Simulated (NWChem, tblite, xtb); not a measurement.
# C2H2FOP (SMILES O=[PH]1C=C1F): the dipole moment, rung by rung

C2H2FOP has 7 atoms, charge 0, and is taken as a singlet. SMILES: `O=[PH]1C=C1F`. Geometry: relaxed at GFN2-xTB.

Each level gives the dipole moment (D). The values are calculated.

```json
{"level": "GFN2-xTB", "kind": "semi-empirical", "program": "xtb", "value (D)": "3.13", "CPU time": "–"}
{"level": "GFN0-xTB", "kind": "semi-empirical", "program": "xtb", "value (D)": "3.09", "CPU time": "–"}
{"level": "GFN1-xTB", "kind": "semi-empirical", "program": "xtb", "value (D)": "3.90", "CPU time": "–"}
{"level": "IPEA1-xTB", "kind": "semi-empirical", "program": "tblite", "value (D)": "3.41", "CPU time": "–"}
{"level": "HF/STO-3G", "kind": "Hartree–Fock", "program": "NWChem", "value (D)": "2.76", "CPU time": "2.8 s"}
{"level": "HF/3-21G", "kind": "Hartree–Fock", "program": "NWChem", "value (D)": "3.81", "CPU time": "3.3 s"}
{"level": "HF/def2-SVPD", "kind": "Hartree–Fock", "program": "NWChem", "value (D)": "3.91", "CPU time": "46 s"}
{"level": "TPSS/3-21G", "kind": "meta-GGA", "program": "NWChem", "value (D)": "2.94", "CPU time": "41 s"}
{"level": "B3LYP/6-31G* (spherical functions)", "kind": "global hybrid", "program": "NWChem", "value (D)": "3.27", "CPU time": "28 s"}
{"level": "B3LYP/6-31G* (Cartesian functions)", "kind": "global hybrid", "program": "NWChem", "value (D)": "3.28", "CPU time": "31 s"}
```

The values span 2.76 to 3.91 D. Sets without polarisation functions give poor dipoles. Times are those of the runs behind each value, whatever else they computed, on shared processors of several kinds: orders of magnitude only.

Hardware used for the timed runs behind this: one thread of Intel Xeon 6975P-C (Granite Rapids). The hosts were shared with other jobs.
